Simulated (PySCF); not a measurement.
Lewis adducts of Ga(H)3. Gas-phase values, no solvent. One relaxed conformer stands for each flexible species; it need not be the lowest. Strings in code marks are SMILES.

The HOMO from two functionals at the same geometries (PBE0-D3(BJ)/def2-SVP), both in PySCF: PBE-D3(BJ)/def2-TZVP and ωB97X-D3(BJ)/def2-TZVP. 

```tsv
species	PBE-D3(BJ)/def2-TZVP (eV)
adduct with NH3 ([Ga(H)3(NH3)])	-6.22
free base N(CH3)3 (`N(C)(C)C`)	-4.74
adduct with pyridine ([Ga(H)3(pyridine)])	-5.99
free base pyridine (`c1ccncc1`)	-5.83
free base NCH (`C#N`)	-8.99
adduct with CH3CN ([Ga(H)3(CH3CN)])	-6.09
free base CH3CN (`CC#N`)	-8.07
adduct with H2S ([Ga(H)3(H2S)])	-6.64
free base H2S	-6.19
adduct with S(CH3)2	-6.40
```

Question: What does ωB97X-D3(BJ)/def2-TZVP give for each?

Answer: 
- adduct with NH3 ([Ga(H)3(NH3)]): -9.99
- free base N(CH3)3 (`N(C)(C)C`): -8.54
- adduct with pyridine ([Ga(H)3(pyridine)]): -9.66
- free base pyridine (`c1ccncc1`): -9.84
- free base NCH (`C#N`): -12.97
- adduct with CH3CN ([Ga(H)3(CH3CN)]): -9.76
- free base CH3CN (`CC#N`): -11.98
- adduct with H2S ([Ga(H)3(H2S)]): -10.40
- free base H2S: -10.00
- adduct with S(CH3)2: -10.10
Over these rows, drawn at random from the members with no instability flagged (it was tested for open shells, ions and some series alone), PBE minus ωB97X-D3(BJ): mean +3.81 eV, from +3.67 eV to +4.01 eV.
